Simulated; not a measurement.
```xyz
11

C     0.3376    0.9525   -1.0667
C    -0.5860    0.5263   -0.2039
S    -2.1479    1.3258   -0.0770
O    -0.5026   -0.5453    0.6060
C     0.7185   -1.2538    0.5902
H     0.1674    1.8619   -1.6234
H     1.2546    0.4097   -1.2458
H    -2.3183    1.0612    1.2288
H     0.6244   -2.0367    1.3401
H     0.8962   -1.7055   -0.3908
H     1.5562   -0.5961    0.8425
```

Charge 0, multiplicity 1.

Task: List the PBE/def2-TZVPP orbital energies in eV (the Gaussian-basis code of the program). (Estimate.)

Result: The calculation gave: Occupied: -2395.96, -511.52, -271.23, -270.45, -268.53, -208.91, -155.09, -154.97, -154.79, -27.23, -20.10, -17.80, -17.54, -13.94, -12.57, -11.94, -11.73, -10.36, -9.65, -9.01, -8.60, -8.12, -6.43, -5.32. Lowest empty: -0.66, -0.13, 0.56, 0.86, 1.08, 2.11, 2.26, 2.47.
